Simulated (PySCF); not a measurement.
Isomers of C5H9N. Method: PySCF 2.14.0, PBE0-D3(BJ)/def2-SVP geometry optimisation, gas phase. One conformer each; no zero-point energy, no entropy. No frequencies were run at this level. Point groups hold within 0.08 Å.

Problem. Order them by energy at this level, lowest first, and give relative energies in kcal/mol.
A. `[CH:1]#[C:2][CH2:3][N:4]([CH3:5])[CH3:6]` with C2–C3–N4–C5 -62° (3-dimethylamino-1-propyne)
B. `[CH2:1]=[CH:2][N:3]=[C:4]([CH3:5])[CH3:6]` with C1–C2–N3–C4 64°
C. `[CH:1]#[C:2][CH2:3][C@H:4]([CH3:5])[NH2:6]` with C2–C3–C4–C5 -177°, C3–C4–N6–H -57° and -174°
D. `[CH3:1][C@H:2]1[CH:3]=[N:4][CH2:5][CH2:6]1` with C1–C2–C3–N4 138°, C3–N4–C5–C6 -14°, N4–C5–C6–C2 21°, C1–C2–C6–C5 -144°

Solution. D (0.0), B (16.1), C (39.0), A (53.2).

As drawn, the lowest has a C=N bond, which the highest lacks; the highest has a C≡C bond, which the lowest lacks.

```csv
SMILES,E (Eh),E rel (kcal/mol),dipole (D),point group,"A, B, C (MHz)"
C[C@H]1C=NCC1,-250.21459,0.0,2.18,C1,"7016, 3237, 2435"
C=CN=C(C)C,-250.18900,16.1,1.96,C1,"7132, 2370, 1958"
C#CC[C@H](C)N,-250.15245,39.0,1.19,C1,"7918, 2097, 1771"
C#CCN(C)C,-250.12975,53.2,0.83,C1,"8143, 2163, 1823"
```

Problem. As an exercise, what shares would exp(−E/RT) give at 2000 K from these electronic energies alone (no entropy, no degeneracies)?

Solution. RT = 3.974 kcal/mol: C[C@H]1C=NCC1 98.3 %, C=CN=C(C)C 1.7 %, C#CC[C@H](C)N under 0.1 %, C#CCN(C)C under 0.1 %.

Run times: 4 timed runs behind this (PBE0-D3(BJ)/def2-SVP geometry optimisation; inputs of 15 atoms) took 22 s to 2.5 min of wall time each, on one thread of AMD EPYC 7571 or AMD EPYC 9R14 (where recorded). Some hosts were shared, so the times are rough.
